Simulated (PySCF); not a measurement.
# One shape, several levels: singlet CH2N+

We compute a comparison of 6 runs (B2PLYP/def2-TZVPP, BHLYP/def2-TZVPP, M06-2X/def2-TZVPP, M06-L/def2-TZVPP, PBE0/def2-TZVPP, revPBE/def2-TZVPP) of singlet CH2N+. 

Program for the calculation: PySCF 2.14.0.

1 further run of the same task is left out (set aside as unsound or not needed). Runs told in other sessions of the task aren't counted.

### 1 The molecule

CH2N+: 4 atoms, total charge +1, spin state singlet. SMILES of the parent species: `C=[N]`. Geometry: relaxed at GFN2-xTB. That shape belongs to the parent species and isn't relaxed for this state.

Bond lengths: C1–N2 1.214 Å, C1–H3 1.097 Å, C1–H4 1.097 Å. Angles: N2–C1–H3 123.9°, N2–C1–H4 123.9°, H3–C1–H4 112.2°.

### 2 A single-point energy at B2PLYP/def2-TZVPP (run 1)

Contents of input.py:

```python
from pyscf import gto, dft, mp

molecule = gto.M(
    atom=[
    ('C', (0.002710, 0.001910, -0.000060)),
    ('N', (0.728320, 0.589110, 0.775720)),
    ('H', (-0.865040, 0.458820, -0.492030)),
    ('H', (0.134020, -1.049840, -0.283630)),
],
    max_memory=1860,
    charge=1,
    basis='def2-tzvpp',
    verbose=3,
)

mf = dft.RKS(molecule)
mf.xc = '0.53*HF + 0.47*B88, 0.73*LYP'
mf.grids.level = 5
mf.conv_tol = 1e-10
mf.kernel()
if not mf.converged:
    mf = mf.newton().run(mf.mo_coeff, mf.mo_occ)

pt = mp.MP2(mf, frozen=2).run()
energy = mf.e_tot + 0.27 * pt.e_corr
print('PT2 part  %.8f' % (0.27 * pt.e_corr))
print(f'total energy: {energy:.8f} hartree')
```

The run is started by

```console
$ OMP_NUM_THREADS=1 python input.py
```

Output:

```text
converged SCF energy = -93.4462723002087
E(RMP2) = -93.8383097804772  E_corr = -0.392037480268438
E(SCS-RMP2) = -93.8398864236931  E_corr = -0.393614123484381
PT2 part  -0.10585012
total energy: -93.55212242 hartree
```

It took 8.1 s on 1 thread of Arm Neoverse V1, shared host; peak memory 0.42 GiB.

### 3 The energy at BHLYP/def2-TZVPP (run 2)

Contents of calc.py:

```python
from pyscf import gto, dft

mol = gto.Mole()
mol.atom = '''
C      0.005121     0.003609    -0.000113
N      1.376325     1.113257     1.465898
H     -1.634689     0.867044    -0.929802
H      0.253261    -1.983910    -0.535983
'''
mol.verbose = 3
mol.basis = 'def2-tzvpp'
mol.charge = 1
mol.unit = 'bohr'
mol.max_memory = 1860
mol.spin = 0
mol.build()

mf = dft.RKS(mol)
mf.xc = 'bhandhlyp'
mf.conv_tol = 1e-10
mf.grids.level = 5
mf.kernel()
if not mf.converged:
    mf = mf.newton().run(mf.mo_coeff, mf.mo_occ)

e_tot = mf.e_tot
print('E(%s) = %.9f' % ('BHLYP', e_tot))
```

The run is started by

```console
$ OMP_NUM_THREADS=1 python calc.py
```

Output:

```text
converged SCF energy = -93.5719569790238
E(BHLYP) = -93.571956979
```

It took 7.8 s on 1 thread of Arm Neoverse V1, shared host; peak memory 0.42 GiB.

Runs 3 to 4 aren't shown in full; the table further down has their settings and results.

### 4 The energy at PBE0/def2-TZVPP (run 5)

Contents of run.py:

```python
from pyscf import gto, dft

molecule = gto.Mole()
molecule.atom = '''
C    0.002710   0.001910  -0.000060
N    0.728320   0.589110   0.775720
H   -0.865040   0.458820  -0.492030
H    0.134020  -1.049840  -0.283630
'''
molecule.spin = 0
molecule.charge = 1
molecule.max_memory = 1860
molecule.basis = 'def2-tzvpp'
molecule.verbose = 3
molecule.build()

mf = dft.RKS(molecule, xc='pbe0')
mf.grids.level = 5
mf.conv_tol = 1e-10
mf.kernel()
if not mf.converged:
    mf = mf.newton().run(mf.mo_coeff, mf.mo_occ)

e_tot = mf.e_tot
print(f'total energy: {e_tot:.8f} hartree')
```

The run is started by

```console
$ OMP_NUM_THREADS=1 python run.py
```

Output:

```text
converged SCF energy = -93.5113553126799
total energy: -93.51135531 hartree
```

Wall time 7.2 s (1 thread of Arm Neoverse V1, shared host); peak memory 0.42 GiB.

### 5 A single-point energy at revPBE/def2-TZVPP (run 6)

Contents of input.py:

```python
from pyscf import gto, dft

system = gto.M(
    atom='C 0.002710 0.001910 -0.000060; N 0.728320 0.589110 0.775720; H -0.865040 0.458820 -0.492030; H 0.134020 -1.049840 -0.283630',
    max_memory=1860,
    basis='def2-tzvpp',
    verbose=3,
    charge=1,
)

calc0 = dft.RKS(system, xc='revpbe')
calc0.conv_tol = 1e-10
calc0.grids.level = 5
calc0.kernel()
if not calc0.converged:
    calc0 = calc0.newton().run(calc0.mo_coeff, calc0.mo_occ)

e_final = calc0.e_tot
print('E = %.10f Eh' % e_final)
```

The run is started by

```console
$ OMP_NUM_THREADS=1 python input.py
```

Output:

```text
converged SCF energy = -93.6108023552597
E = -93.6108023553 Eh
```

It took 6.9 s on 1 thread of Arm Neoverse V1, shared host; peak memory 0.42 GiB.

### 6 The series

```csv
run,level,frozen core orbitals,energy (Eh),HOMO energy (eV),LUMO energy (eV),HOMO–LUMO gap (eV),wall time
1,B2PLYP/def2-TZVPP,2,-93.552122,-20.98,-11.57,9.41,8.1 s
2,BHLYP/def2-TZVPP,–,-93.571957,-21.03,-11.98,9.05,7.8 s
3,M06-2X/def2-TZVPP,–,-93.581719,-21.09,-12.22,8.87,17 s
4,M06-L/def2-TZVPP,–,-93.619673,-18.35,-14.49,3.86,17 s
5,PBE0/def2-TZVPP,–,-93.511355,-19.63,-13.52,6.11,7.2 s
6,revPBE/def2-TZVPP,–,-93.610802,-18.07,-14.79,3.29,6.9 s
```

### 7 Outcome

```
            quantity         value
 run 6: total energy  -93.61080 Eh
  run 6: HOMO energy     -18.07 eV
  run 6: LUMO energy     -14.79 eV
run 6: HOMO–LUMO gap       3.29 eV
```

**Reading.** The HOMO–LUMO gap runs from 3.29 eV (revPBE/def2-TZVPP) to 9.41 eV (B2PLYP/def2-TZVPP). A double hybrid's value is that of its SCF part. Totals of different functionals can't be ranked against each other. All runs together took 64 s, the longest 17 s.
